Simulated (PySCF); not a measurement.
Lewis adducts of Al(CH3)3. All species are isolated molecules in the gas phase. One relaxed conformer stands for each flexible species; it need not be the lowest. Strings in code marks are SMILES.

The four lowest singlet excitations (Tamm–Dancoff). Computed with M06-2X/def2-TZVP // PBE0-D3(BJ)/def2-SVP (PySCF). Excitations are Tamm–Dancoff values on a coarser integration grid. The basis has no diffuse functions, so Rydberg states are missing or too high.

```
state  energy (eV)  wavelength (nm)  oscillator strength
-----  -----------  ---------------  -------------------
S1            6.00              206                0.015
S2            6.05              205                0.017
S3            6.96              178                0.093
S4            7.07              175                0.106
```

Task: Say which member gives these states.
(A) `CO`
(B) [Al(CH3)3(H2O)]
(C) [Al(CH3)3(CH3CN)]
(D) [Al(CH3)3(N(CH3)3)]

Result: B, [Al(CH3)3(H2O)]
